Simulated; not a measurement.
Rock-salt MgSe, treated with r²SCAN (plane waves, PAW).

Settings: plane-wave cutoff 600 eV, 12×12×12 k mesh, finite displacements, scalar-relativistic PAW data made under PBE.

The cell has the measured lattice: a = b = c = 5.460 Å, α = β = γ = 90.00°.

Predict the zone-centre TO phonon frequency and zone-centre LO phonon frequency.


- zone-centre TO phonon frequency = 186 cm⁻¹
- zone-centre LO phonon frequency = 317 cm⁻¹

Note: the cell isn't this level's own, so it is under some stress, which shifts stiffness and frequencies.

Cost on a shared machine: roughly 12 core-minutes.

The program is a quantum-chemistry and plane-wave code.
